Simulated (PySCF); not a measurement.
# One shape, several levels: C2H8N2 (SMILES CN(C)N)

We compute a comparison of 6 runs (HF/3-21G, HF/def2-SVP, B3LYP/6-31G*, PBE0/6-31+G*, PBE0/def2-SVP, MP2/6-311G**) of C2H8N2. The job is set up through a Python script.

Program for the calculation: PySCF 2.14.0.

### Step 1. The system as given

C2H8N2: 12 atoms, total charge 0, spin state singlet. SMILES: `CN(C)N`. Geometry: relaxed at PBE0-D4/def2-TZVP. This is a higher conformer, about 14 kJ/mol above the lowest found by a separate search.

Bond lengths: C1–N2 1.445 Å, N2–C3 1.445 Å, N2–N4 1.451 Å, C1–H5 1.093 Å, C1–H6 1.103 Å, C1–H7 1.091 Å, C3–H8 1.091 Å, C3–H9 1.093 Å, C3–H10 1.102 Å, N4–H11 1.018 Å, N4–H12 1.018 Å. Some angles: C1–N2–C3 110.4°, C1–N2–N4 106.9°, C3–N2–N4 106.9°, N2–C1–H5 109.8°, N2–C1–H6 112.4°, N2–C1–H7 109.0°, N2–C3–H8 108.9°, N2–C3–H9 109.8°, N2–C3–H10 112.4°, N2–N4–H11 105.1°.

### Step 2. Energy and forces at HF/3-21G (run 1)

job.py reads:

```python
from pyscf import gto, scf

molecule = gto.M(
    atom=[
    ('C', (-0.549700, 1.026070, -0.590450)),
    ('N', (0.254390, -0.153100, -0.366640)),
    ('C', (0.946400, -0.058140, 0.898070)),
    ('N', (-0.661470, -1.274130, -0.262710)),
    ('H', (-1.058670, 0.950230, -1.555230)),
    ('H', (-1.310520, 1.170400, 0.194300)),
    ('H', (0.103620, 1.899360, -0.624140)),
    ('H', (1.610560, 0.807290, 0.874430)),
    ('H', (1.561150, -0.949160, 1.052020)),
    ('H', (0.253000, 0.037910, 1.749780)),
    ('H', (-1.081640, -1.360410, -1.185440)),
    ('H', (-0.067120, -2.096310, -0.183980)),
],
    spin=0,
    max_memory=1860,
    basis='3-21g',
    verbose=4,
)

calc0 = scf.RHF(molecule)
calc0.conv_tol = 1e-10
calc0.kernel()
if not calc0.converged:
    calc0 = calc0.newton().run(calc0.mo_coeff, calc0.mo_occ)

etot = calc0.e_tot
print(f'total energy: {etot:.8f} hartree')
grad = calc0.nuc_grad_method().kernel()
calc0.analyze()
```

Command:

```console
$ OMP_NUM_THREADS=1 python job.py
```

Standard output:

```text
PySCF version 2.14.0

[... 84 lines left out ...]
One-electron Energy =                 -530.968042610344128
[... 12 lines left out ...]
MO #8   energy= -0.821140158305987 occ= 2
[... 10 lines left out ...]
MO #19  energy= 0.309094882661423  occ= 0
[... 10 lines left out ...]
MO #30  energy= 0.943327895948094  occ= 0
[... 10 lines left out ...]
MO #41  energy= 1.37621747340246   occ= 0
[... 10 lines left out ...]
MO #52  energy= 3.13094350358794   occ= 0
[... 67 lines left out ...]
Dipole moment(X, Y, Z, Debye):  0.31178, -0.03841, -0.35262
```

It took 4.2 s on 1 thread of Intel Xeon at 2.50GHz (Skylake/Cascade Lake), shared host; peak memory 0.13 GiB.

### Step 3. Energy and gradient at HF/def2-SVP (run 2)

run.py reads:

```python
# CN(C)N
import pyscf.grad
from pyscf import gto

mol = gto.M(
    atom='''
C   -0.549700   1.026070  -0.590450
N    0.254390  -0.153100  -0.366640
C    0.946400  -0.058140   0.898070
N   -0.661470  -1.274130  -0.262710
H   -1.058670   0.950230  -1.555230
H   -1.310520   1.170400   0.194300
H    0.103620   1.899360  -0.624140
H    1.610560   0.807290   0.874430
H    1.561150  -0.949160   1.052020
H    0.253000   0.037910   1.749780
H   -1.081640  -1.360410  -1.185440
H   -0.067120  -2.096310  -0.183980
''',
    charge=0,
    verbose=4,
    max_memory=1860,
    basis='def2-svp',
)

mf = mol.RHF()
mf.conv_tol = 1e-10
mf.kernel()
if not mf.converged:
    mf = mf.newton().run(mf.mo_coeff, mf.mo_occ)

e_tot = mf.e_tot
print('Final energy', e_tot)
grad = mf.Gradients().kernel()
mf.analyze()
```

Command:

```console
$ OMP_NUM_THREADS=1 python run.py
```

Standard output:

```text
PySCF version 2.14.0

[... 95 lines left out ...]
MO #6   energy= -1.05774269644058  occ= 2
[... 17 lines left out ...]
MO #24  energy= 0.307238774699655  occ= 0
[... 17 lines left out ...]
MO #42  energy= 0.959561685678128  occ= 0
[... 17 lines left out ...]
MO #60  energy= 1.85867071648658   occ= 0
[... 17 lines left out ...]
MO #78  energy= 2.60870041566618   occ= 0
[... 17 lines left out ...]
MO #96  energy= 3.82935833632008   occ= 0
[... 111 lines left out ...]
Dipole moment(X, Y, Z, Debye):  0.30511, -0.08060, -0.37512
```

It took 19 s on 1 thread of Intel Xeon at 2.50GHz (Skylake/Cascade Lake), shared host; peak memory 0.2 GiB.

### Step 4. Energy and forces at B3LYP/6-31G(d) (spherical functions) (run 3)

run.py reads:

```python
import pyscf.grad
from pyscf import gto, dft

mol = gto.Mole()
mol.atom = '''
C     -1.038782     1.938991    -1.115789
N      0.480727    -0.289317    -0.692849
C      1.788437    -0.109869     1.697106
N     -1.249997    -2.407757    -0.496450
H     -2.000596     1.795674    -2.938959
H     -2.476524     2.211735     0.367174
H      0.195813     3.589270    -1.179454
H      3.043517     1.525557     1.652433
H      2.950146    -1.793652     1.988030
H      0.478101     0.071640     3.306605
H     -2.044003    -2.570802    -2.240157
H     -0.126838    -3.961452    -0.347672
'''
mol.verbose = 3
mol.basis = '6-31g*'
mol.max_memory = 1860
mol.unit = 'bohr'
mol.build()

mf = dft.RKS(mol, xc='b3lyp')
mf.grids.level = 5
mf.conv_tol = 1e-10
mf.kernel()
if not mf.converged:
    mf = mf.newton().run(mf.mo_coeff, mf.mo_occ)

e_tot = mf.e_tot
print(f'total energy: {e_tot:.8f} hartree')
grad = mf.Gradients().kernel()
dip = mf.dip_moment()
pop, q = mf.mulliken_pop()
```

Command:

```console
$ OMP_NUM_THREADS=1 python run.py
```

Standard output:

```text
converged SCF energy = -190.473210633189
total energy: -190.47321063 hartree
[... 8 lines left out ...]
Dipole moment(X, Y, Z, Debye):  0.36337, -0.15919, -0.49056
[... 85 lines left out ...]
charge of   11H =      0.30296
```

It took 51 s on 1 thread of Intel Xeon at 2.50GHz (Skylake/Cascade Lake), shared host; peak memory 0.74 GiB.

Runs 4 to 5 aren't shown in full; the table further down has their settings and results.

### Step 5. Energy and forces at MP2/6-311G(d,p) (run 6)

input.py reads:

```python
import pyscf.grad
from pyscf import gto, mp

mol = gto.Mole()
mol.atom = '''
C     -1.038782     1.938991    -1.115789
N      0.480727    -0.289317    -0.692849
C      1.788437    -0.109869     1.697106
N     -1.249997    -2.407757    -0.496450
H     -2.000596     1.795674    -2.938959
H     -2.476524     2.211735     0.367174
H      0.195813     3.589270    -1.179454
H      3.043517     1.525557     1.652433
H      2.950146    -1.793652     1.988030
H      0.478101     0.071640     3.306605
H     -2.044003    -2.570802    -2.240157
H     -0.126838    -3.961452    -0.347672
'''
mol.verbose = 4
mol.unit = 'bohr'
mol.basis = '6-311g**'
mol.max_memory = 1860
mol.spin = 0
mol.charge = 0
mol.build()

calc0 = mol.RHF()
calc0.conv_tol = 1e-10
calc0.kernel()
if not calc0.converged:
    calc0 = calc0.newton().run(calc0.mo_coeff, calc0.mo_occ)

pt = mp.MP2(calc0, frozen=4).run()
energy = pt.e_tot
print(f'total energy: {energy:.8f} hartree')
grad = pt.Gradients().kernel()
dip = calc0.dip_moment()
pop, q = calc0.mulliken_pop()
```

Command:

```console
$ OMP_NUM_THREADS=1 python input.py
```

Standard output:

```text
PySCF version 2.14.0

[... 68 lines left out ...]
converged SCF energy = -189.282653147906
[... 8 lines left out ...]
total energy: -189.95863545 hartree
[... 8 lines left out ...]
Dipole moment(X, Y, Z, Debye):  0.32323, -0.08560, -0.39687
[... 133 lines left out ...]
charge of   11H =      0.18860
```

Run time: 77 s. Hardware: 1 thread of Intel Xeon at 2.50GHz (Skylake/Cascade Lake), shared host; peak memory 1.2 GiB.

### Step 6. All runs side by side

```csv
run,level,integration grid,frozen core orbitals,energy (Eh),dipole moment (D) of the reference,HOMO energy (eV),LUMO energy (eV),wall time
1,HF/3-21G,–,–,-188.173898,0.47,-8.77,6.87,4.2 s
2,HF/def2-SVP,–,–,-189.092298,0.49,-9.12,4.69,19 s
3,B3LYP/6-31G* (spherical functions),5,–,-190.473211,0.63,-5.01,2.11,51 s
4,PBE0/6-31+G* (spherical functions),5,–,-190.254014,0.67,-5.63,0.44,66 s
5,PBE0/def2-SVP,5,–,-190.111173,0.61,-5.38,1.73,68 s
6,MP2/6-311G**,–,4,-189.958635,0.52,-9.12,4.15,77 s
```

### Step 7. What came out

```
                                          quantity          value
                               run 6: total energy  -189.95864 Eh
       run 6: dipole moment (Hartree–Fock density)         0.52 D
        run 6: HOMO energy (Hartree–Fock orbitals)       -9.12 eV
        run 6: LUMO energy (Hartree–Fock orbitals)        4.15 eV
      run 6: HOMO–LUMO gap (Hartree–Fock orbitals)       13.27 eV
run 6: correlation energy (4 core orbitals frozen)     -676.0 mEh
                   run 6: largest force on an atom     0.626 eV/Å
```

Over runs 1, 2, 3, 4, 5 the dipole moment (its size) runs from 0.47 D (HF/3-21G) to 0.67 D (PBE0/6-31+G*). The two ends differ in method and basis. Over runs 1, 2, 3, 4, 5 the HOMO–LUMO gap runs from 6.08 eV (PBE0/6-31+G*) to 15.65 eV (HF/3-21G). Totals of different functionals can't be ranked against each other. All runs together took 4.7 min, the longest 77 s.
